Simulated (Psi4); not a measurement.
The Psi4 input:
```
memory 2 GB

molecule {
0 4
  C    -0.98280623   -0.64031730    0.00918186
  C     0.00892753    0.45680593    0.00356209
  H    -0.51469410   -1.62955370   -0.00565307
  H    -1.60234727   -0.53869636    0.89822118
  H    -1.62802750   -0.52448715   -0.85962290
  O     1.19854263    0.47422569   -0.01367611
}

set basis def2-svp
set reference uhf

energy('scf')
print_variables()
```

Problem. What does this run give for the total energy, dipole moment, number of basis functions?

Solution. 
```yaml
total_energy: -152.0092 Eh
dipole_moment: 1.10 D
number_of_basis_functions: 57
```

These values belong to a quartet of the acetyl radical, as the input sets it. This is an excited spin state: the radical's ground state is a doublet.
